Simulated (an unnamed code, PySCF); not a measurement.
Pulling on the Li1–H2 bond in LiH (multiplicity 1 held). Energies count from the point at 1.591 Å.


Unrestricted levels (U-) break spin symmetry where that is lower. Active spaces are followed from rest. Full CI gives the lowest state of the spin. Levels need not reach the same state.

Cores are frozen in the correlated methods. Rows in 3-21G, 6-31G* carry no dispersion term and start afresh at each structure (6-31G* with six Cartesian d functions). MP2/6-31G* freezes PySCF's default core, which is smaller on s-block atoms.

Programs: the unnamed code with Gaussian orbitals; PySCF for 3-21G rows, 6-31G* rows.

Other levels give for the energy at R = 6.363 Å: U-PBE/cc-pVTZ 2.311; U-B3LYP/cc-pVTZ 2.528; U-wB97X-V/cc-pVTZ 2.484; FIC-MRCISD+Q on CASSCF(2,2)/cc-pVTZ 2.441; FCI/cc-pVTZ 2.444 eV.

Common cheap choices:

| level | energy at R = 6.363 Å (eV) | less 2.444 (FCI/cc-pVTZ) |
|---|---|---|
| R-HF/3-21G | 5.203 | 2.759 |
| R-HF/6-31G* | 5.055 | 2.611 |
| U-HF/6-31G* | 1.387 | -1.056 |
| U-B3LYP/6-31G* | 2.462 | 0.018 |
| R-MP2/6-31G* | 2.832 | 0.389 |

Doubts at one or more of the structures used: a restricted determinant that unrestricted orbitals would lower (R-HF/3-21G, R-HF/6-31G*, R-MP2/6-31G*); a spin-contaminated determinant (U-HF/6-31G*, U-B3LYP/6-31G*, U-PBE/cc-pVTZ, U-B3LYP/cc-pVTZ, U-wB97X-V/cc-pVTZ).
